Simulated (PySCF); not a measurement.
# One shape, several levels: C5H10 (1,1-dimethylcyclopropane)

We compute a comparison of 6 runs (HF/STO-3G, HF/def2-SVP, PBE0/def2-SVP, r2SCAN/aug-cc-pVDZ, MP2/6-31G, CCSD(T)/def2-SVP) of C5H10 (1,1-dimethylcyclopropane). 

The results are computed with PySCF 2.14.0.

### 1 Starting point

C5H10: 15 atoms, total charge 0, spin state singlet. As SMILES, `CC1(C)CC1`. The shape is that of a PBE0-D4/def2-TZVP optimisation.

Bond lengths: C1–C2 1.505 Å, C2–C3 1.505 Å, C2–C4 1.499 Å, C2–C5 1.499 Å, C4–C5 1.503 Å, C1–H6 1.093 Å, C1–H7 1.094 Å, C1–H8 1.094 Å, C3–H9 1.094 Å, C3–H10 1.093 Å, C3–H11 1.094 Å, C4–H12 1.084 Å, C4–H13 1.084 Å, C5–H14 1.084 Å, C5–H15 1.084 Å. Some angles: C1–C2–C3 114.7°, C1–C2–C4 117.8°, C1–C2–C5 117.8°, C3–C2–C4 117.8°, C3–C2–C5 117.8°, C4–C2–C5 60.2°, C2–C4–C5 59.9°, C2–C5–C4 59.9°, C2–C1–H6 111.3°, C2–C1–H7 111.0°.

### 2 Energy and forces at HF/STO-3G (run 1)

The input, input.py:

```python
# 1,1-dimethylcyclopropane
from pyscf import gto

mol = gto.M(
    atom='''
C       -1.132900      -0.843560      -0.636260
C        0.010570      -0.058040      -0.051870
C        1.372600      -0.472900      -0.540570
C       -0.112240       0.405290       1.368040
C       -0.215430       1.394290       0.240680
H       -2.092590      -0.497540      -0.245300
H       -1.160010      -0.745320      -1.725980
H       -1.039000      -1.908050      -0.399820
H        1.572780      -1.521870      -0.300840
H        2.159350       0.130900      -0.082280
H        1.451680      -0.358170      -1.626140
H       -1.017640       0.157450       1.909590
H        0.783030       0.423880       1.978450
H        0.610250       2.079970       0.090560
H       -1.190440       1.813660       0.021750
''',
    verbose=4,
    basis='sto-3g',
    max_memory=1860,
)

hf = mol.RHF()
hf.conv_tol = 1e-10
hf.kernel()
if not hf.converged:
    hf = hf.newton().run(hf.mo_coeff, hf.mo_occ)

e_final = hf.e_tot
print('E = %.10f Eh' % e_final)
grad = hf.nuc_grad_method().kernel()
hf.analyze()
```

Command:

```sh
OMP_NUM_THREADS=1 python input.py
```

The program printed:

```text
PySCF version 2.14.0

[... 79 lines left out ...]
Total Energy =                        -192.830338631350543
[... 9 lines left out ...]
MO #3   energy= -11.037009686055   occ= 2
[... 7 lines left out ...]
MO #11  energy= -0.621585654289145 occ= 2
[... 7 lines left out ...]
MO #19  energy= -0.367106644176274 occ= 2
[... 7 lines left out ...]
MO #27  energy= 0.712310320480056  occ= 0
[... 7 lines left out ...]
MO #35  energy= 0.872947368417561  occ= 0
[... 53 lines left out ...]
Dipole moment(X, Y, Z, Debye):  0.01918, -0.10537, -0.09419
```

It took 5.1 s on 1 thread of Intel Xeon at 2.50GHz (Skylake/Cascade Lake), shared host; peak memory 0.12 GiB.

### 3 Energy and gradient at HF/def2-SVP (run 2)

The input, job.py:

```python
import pyscf.grad
from pyscf import gto

molecule = gto.M(
    atom='''
C       -1.132900      -0.843560      -0.636260
C        0.010570      -0.058040      -0.051870
C        1.372600      -0.472900      -0.540570
C       -0.112240       0.405290       1.368040
C       -0.215430       1.394290       0.240680
H       -2.092590      -0.497540      -0.245300
H       -1.160010      -0.745320      -1.725980
H       -1.039000      -1.908050      -0.399820
H        1.572780      -1.521870      -0.300840
H        2.159350       0.130900      -0.082280
H        1.451680      -0.358170      -1.626140
H       -1.017640       0.157450       1.909590
H        0.783030       0.423880       1.978450
H        0.610250       2.079970       0.090560
H       -1.190440       1.813660       0.021750
''',
    verbose=4,
    basis='def2-svp',
    max_memory=1860,
)

mf = molecule.RHF()
mf.conv_tol = 1e-10
mf.kernel()
if not mf.converged:
    mf = mf.newton().run(mf.mo_coeff, mf.mo_occ)

energy = mf.e_tot
print('E = %.10f Eh' % energy)
grad = mf.Gradients().kernel()
mf.analyze()
```

Command:

```sh
OMP_NUM_THREADS=1 python job.py
```

The program printed:

```text
PySCF version 2.14.0

[... 100 lines left out ...]
MO #10  energy= -0.731885695607238 occ= 2
[... 21 lines left out ...]
MO #32  energy= 0.350804549990783  occ= 0
[... 21 lines left out ...]
MO #54  energy= 0.935670832959576  occ= 0
[... 21 lines left out ...]
MO #76  energy= 1.89887108750048   occ= 0
[... 21 lines left out ...]
MO #98  energy= 2.58627733313636   occ= 0
[... 21 lines left out ...]
MO #120 energy= 3.51399168852589   occ= 0
[... 138 lines left out ...]
Dipole moment(X, Y, Z, Debye):  0.02168, -0.11907, -0.10643
```

Wall time 40 s (1 thread of Intel Xeon at 2.50GHz (Skylake/Cascade Lake), shared host); peak memory 0.32 GiB.

Runs 3 to 5 aren't shown in full; the table further down has their settings and results.

### 4 The energy at CCSD(T)/def2-SVP (run 6)

The input, geometry.xyz:

```xyz
15
C5H10
C     -1.132900    -0.843560    -0.636260
C      0.010570    -0.058040    -0.051870
C      1.372600    -0.472900    -0.540570
C     -0.112240     0.405290     1.368040
C     -0.215430     1.394290     0.240680
H     -2.092590    -0.497540    -0.245300
H     -1.160010    -0.745320    -1.725980
H     -1.039000    -1.908050    -0.399820
H      1.572780    -1.521870    -0.300840
H      2.159350     0.130900    -0.082280
H      1.451680    -0.358170    -1.626140
H     -1.017640     0.157450     1.909590
H      0.783030     0.423880     1.978450
H      0.610250     2.079970     0.090560
H     -1.190440     1.813660     0.021750
```

The input, job.py:

```python
from pyscf import gto, scf, cc

system = gto.Mole()
system.atom = 'geometry.xyz'
system.max_memory = 1860
system.basis = 'def2-svp'
system.verbose = 4
system.build()

calc0 = scf.RHF(system)
calc0.conv_tol = 1e-10
calc0.kernel()
if not calc0.converged:
    calc0 = calc0.newton().run(calc0.mo_coeff, calc0.mo_occ)

mycc = cc.CCSD(calc0, frozen=5)
mycc.kernel()
e_t = mycc.ccsd_t()
e_tot = mycc.e_tot + e_t
print('Final energy', e_tot)
dip = calc0.dip_moment()
pop, q = calc0.mulliken_pop()
```

Command:

```sh
OMP_NUM_THREADS=1 python job.py
```

The program printed:

```text
PySCF version 2.14.0

[... 69 lines left out ...]
converged SCF energy = -194.996662838129
[... 12 lines left out ...]
Init t2, MP2 energy = -195.710082232656  E_corr(MP2) -0.713419394527095
[... 11 lines left out ...]
CCSD converged
[... 2 lines left out ...]
Final energy -195.79584947660823
Dipole moment(X, Y, Z, Debye):  0.02168, -0.11907, -0.10643
[... 136 lines left out ...]
charge of   14H =      0.04742
```

Wall time 4 min (1 thread of Intel Xeon at 2.50GHz (Skylake/Cascade Lake), shared host); peak memory 1.8 GiB.

### 5 Overview of the runs

```csv
run,level,integration grid,frozen core orbitals,energy (Eh),dipole moment (D) of the reference,HOMO energy (eV),LUMO energy (eV),wall time
1,HF/STO-3G,–,–,-192.830339,0.14,-9.52,13.19,5.1 s
2,HF/def2-SVP,–,–,-194.996663,0.16,-10.65,4.76,40 s
3,PBE0/def2-SVP,5,–,-196.146412,0.17,-7.58,1.89,2.2 min
4,r2SCAN/aug-cc-pVDZ,5,–,-196.418466,0.13,-6.53,0.24,12 min
5,MP2/6-31G,–,5,-195.505513,0.15,-10.50,6.17,26 s
6,CCSD(T)/def2-SVP,–,5,-195.795849,0.16,-10.65,4.76,4 min
```

### 6 What came out

| quantity | value |
| --- | --- |
| run 6: total energy | -195.79585 Eh |
| run 6: dipole moment (Hartree–Fock density) | 0.16 D |
| run 6: HOMO energy (Hartree–Fock orbitals) | -10.65 eV |
| run 6: LUMO energy (Hartree–Fock orbitals) | 4.76 eV |
| run 6: HOMO–LUMO gap (Hartree–Fock orbitals) | 15.41 eV |
| run 6: correlation energy (5 core orbitals frozen) | -799.2 mEh |
| run 6: (T) correction | -24.38 mEh |
| run 6: T1 diagnostic | 0.007 |

In words: Over runs 1, 2, 3, 4 the dipole moment (its size) runs from 0.13 D (r2SCAN/aug-cc-pVDZ) to 0.17 D (PBE0/def2-SVP). The two ends differ in method and basis. Over runs 1, 2, 3, 4 the HOMO–LUMO gap runs from 6.77 eV (r2SCAN/aug-cc-pVDZ) to 22.71 eV (HF/STO-3G). Totals of different functionals can't be ranked against each other. In run 1 the basis is minimal, so the values are rough. All runs together took 19 min, the longest 12 min.
